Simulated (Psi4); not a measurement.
**MP2/cc-pVDZ (density fitting, density fitting for correlation, sweep point 3) run of C3H5N (propanenitrile)**

What is the vertical electron affinity of C3H5N (propanenitrile) at MP2/cc-pVDZ (density fitting, density fitting for correlation, sweep point 3)? Input form: a Python script.

The results are computed with Psi4 1.11.

4 further runs of the same task are left out: 4 set aside as unsound or not needed.

## Step 1: The molecule

The species is C3H5N (9 atoms), meant as a singlet with charge 0. SMILES: `CCC#N`. The shape is that of a PBE0-D4/def2-TZVP optimisation.

Bond lengths: C1–C2 1.526 Å, C2–C3 1.455 Å, C3–N4 1.150 Å, C1–H5 1.091 Å, C1–H6 1.091 Å, C1–H7 1.091 Å, C2–H8 1.094 Å, C2–H9 1.094 Å. Some angles: C1–C2–C3 112.4°, C2–C3–N4 179.0°, C1–C2–H8 110.8°, C1–C2–H9 110.8°, C3–C2–H8 108.0°, C3–C2–H9 108.0°, C2–C1–H5 110.9°, C2–C1–H6 109.9°, C2–C1–H7 110.9°, H8–C2–H9 106.7°.

## Step 2: A single-point energy at MP2/cc-pVDZ (density fitting, density fitting for correlation, sweep point 3)

Contents of run.py:

```python
import psi4

psi4.set_memory(1600000000)
psi4.set_num_threads(1)
psi4.core.set_output_file('c3h5n.out', False)

geom = psi4.geometry("""
C     -0.76823036     1.56461764    -0.82802130
C     -0.22134362    -0.60172659     0.99443058
C      1.85334890    -2.19119413     0.14199402
N      3.49682481    -3.42554434    -0.56122976
H     -1.28100755     0.84807129    -2.69097000
H     -2.33163858     2.70255402    -0.11381820
H      0.88076355     2.78224377    -1.04052100
H     -1.88825214    -1.80100348     1.22839757
H      0.25949719     0.12194403     2.86971920
units bohr
symmetry c1
""")

psi4.set_options({
    'basis': 'cc-pVDZ',
    'puream': True,
    'scf_type': 'df',
    'num_frozen_docc': 4,
    'd_convergence': 0.0001,
    'e_convergence': 0.0001,
})

e, wfn = psi4.energy("mp2", return_wfn=True)
print(f'total energy {e:.8f} hartree = {e * 27.211386:.5f} eV')
```

On the command line:

```console
$ python run.py
```

c3h5n.out:

```text
[...]
  Running in c1 symmetry.
[...]
  Nuclear repulsion =  103.356379188671085
[...]
  Multiplicity = 1
[...]
  Nalpha       = 15
  Nbeta        = 15
[...]
    Number of basis functions: 81
[...]
   @DF-RHF iter   1:  -170.86195117477584   -8.70091e-01   5.27019e-03 DIIS/ADIIS
[...]
   @DF-RHF iter   6:  -170.97540042131757   -1.23600e-05   1.43157e-05 DIIS
[...]
    Orbital Energies [Eh]
    ---------------------
    Doubly Occupied:
       1A    -15.570779     2A    -11.287844     3A    -11.274867
       4A    -11.253912     5A     -1.220720     6A     -1.084600
       7A     -0.912086     8A     -0.701329     9A     -0.656736
      10A     -0.589198    11A     -0.560379    12A     -0.539983
      13A     -0.537031    14A     -0.454593    15A     -0.453682
[...]
  @DF-RHF Final Energy:  -170.97540042131757
   => Energetics <=
    Nuclear Repulsion Energy =            103.3563791886710845
    One-Electron Energy =                -434.4678539302749414
    Two-Electron Energy =                 160.1360743202862693
    Total Energy =                       -170.9754004213175733
[...]
 Multipole Moments:
 ------------------------------------------------------------------------------------
     Multipole            Electronic (a.u.)      Nuclear  (a.u.)        Total (a.u.)
 ------------------------------------------------------------------------------------
 L = 1.  Multiply by 2.5417464519 to convert [e a0] to [Debye]
 Dipole X            :          3.4306915           -4.6427876           -1.2120961
 Dipole Y            :         -3.9496132            4.9268617            0.9772486
 Dipole Z            :          0.1386357            0.3020685            0.4407042
 Magnitude           :                                                    1.6181508
[...]
```

Standard output:

```text
total energy -171.53909773 hartree = -4667.81660 eV
```

It took 2.9 s on 1 thread of Intel Xeon Platinum 8259CL at 2.50GHz (Skylake/Cascade Lake), shared host; peak memory 0.21 GiB.

## Step 3: The doublet anion

Contents of run.py:

```python
import psi4

psi4.set_memory('1600 MB')
psi4.set_num_threads(1)
psi4.core.set_output_file('c3h5n.out', False)

mol = psi4.geometry("""
-1 2
C     -0.76823036     1.56461764    -0.82802130
C     -0.22134362    -0.60172659     0.99443058
C      1.85334890    -2.19119413     0.14199402
N      3.49682481    -3.42554434    -0.56122976
H     -1.28100755     0.84807129    -2.69097000
H     -2.33163858     2.70255402    -0.11381820
H      0.88076355     2.78224377    -1.04052100
H     -1.88825214    -1.80100348     1.22839757
H      0.25949719     0.12194403     2.86971920
units au
symmetry c1
""")

options = {'reference': 'uhf', 'puream': True, 'scf_type': 'df', 'num_frozen_docc': 4, 'd_convergence': 0.0001, 'e_convergence': 0.0001, 'maxiter': 100}
psi4.set_options(options)

result = psi4.energy('mp2/cc-pVDZ', molecule=mol)
print('E =', round(result, 9))
```

On the command line:

```console
$ python run.py
```

c3h5n.out:

```text
[...]
  Running in c1 symmetry.
[...]
  Nuclear repulsion =  103.356379188671085
[...]
  Multiplicity = 2
[...]
  Nalpha       = 16
  Nbeta        = 15
[...]
    Number of basis functions: 81
[...]
   @DF-UHF iter   1:  -170.60722670125142   -6.15366e-01   6.95922e-03 ADIIS/DIIS
[...]
   @DF-UHF iter  13:  -170.82835900168172    2.99305e-05   5.72712e-05 DIIS
[...]
   @S^2 Observed:                7.632620129E-01
[...]
    Orbital Energies [Eh]
    ---------------------
    Alpha Occupied:
       1A    -15.365546     2A    -11.077234     3A    -11.066763
       4A    -11.039603     5A     -1.028139     6A     -0.876666
       7A     -0.710006     8A     -0.491224     9A     -0.442120
      10A     -0.387851    11A     -0.366228    12A     -0.331935
      13A     -0.330376    14A     -0.275863    15A     -0.258565
      16A      0.138687
    Alpha Virtual:
      17A      0.364531    18A      0.376238    19A      0.395465
      20A      0.401140    21A      0.413347    22A      0.475484
      23A      0.529387    24A      0.593045    25A      0.609445
[...]
  @DF-UHF Final Energy:  -170.82835900168172
   => Energetics <=
    Nuclear Repulsion Energy =            103.3563791886710845
    One-Electron Energy =                -440.5328876286173454
    Two-Electron Energy =                 166.3481494382645280
    Total Energy =                       -170.8283590016817186
  UHF NO Occupations:
  HONO-2 :   14  A 1.9993252
  HONO-1 :   15  A 1.9955005
[...]
 Multipole Moments:
 ------------------------------------------------------------------------------------
     Multipole            Electronic (a.u.)      Nuclear  (a.u.)        Total (a.u.)
 ------------------------------------------------------------------------------------
 L = 1.  Multiply by 2.5417464519 to convert [e a0] to [Debye]
 Dipole X            :          4.8575042           -4.6427876            0.2147167
 Dipole Y            :         -5.1281824            4.9268617           -0.2013207
 Dipole Z            :         -0.3480285            0.3020685           -0.0459601
 Magnitude           :                                                    0.2979020
[...]
```

The script printed:

```text
E = -171.415025912
```

Run time: 3.6 s. Hardware: 1 thread of Intel Xeon Platinum 8259CL at 2.50GHz (Skylake/Cascade Lake), shared host; peak memory 0.22 GiB.

## Step 4: Outcome

Level: MP2/cc-pVDZ (density fitting, density fitting for correlation, sweep point 3), 4 core orbitals frozen.

| quantity | value |
| --- | --- |
| singlet C3H5N: total energy | -171.53910 Eh |
| singlet C3H5N: HOMO energy (Hartree–Fock orbitals) | -12.35 eV |
| singlet C3H5N: LUMO energy (Hartree–Fock orbitals) | 4.23 eV |
| singlet C3H5N: HOMO–LUMO gap (Hartree–Fock orbitals) | 16.58 eV |
| singlet C3H5N: correlation energy (4 core orbitals frozen) | -563.7 mEh |
| doublet anion: total energy | -171.41503 Eh |
| doublet anion: HOMO energy (Hartree–Fock orbitals) (highest over α and β) | 3.77 eV |
| doublet anion: LUMO energy (Hartree–Fock orbitals) (lowest over α and β) | 9.70 eV |
| doublet anion: correlation energy (4 core orbitals frozen) | -586.7 mEh |
| doublet anion: ⟨S²⟩ of the reference determinant | 0.763 |
| vertical electron affinity (to the doublet anion) | -3.376 eV |

What this shows: The anion lies 3.38 eV (326 kJ/mol) above the neutral: the electron isn't bound at this level, and such a value depends on the basis. Without diffuse functions anions come out too high. The HOMO (doublet anion) lies at positive energy, 3.77 eV: the electron is unbound at this level or held by a compact basis; values depend on the basis.
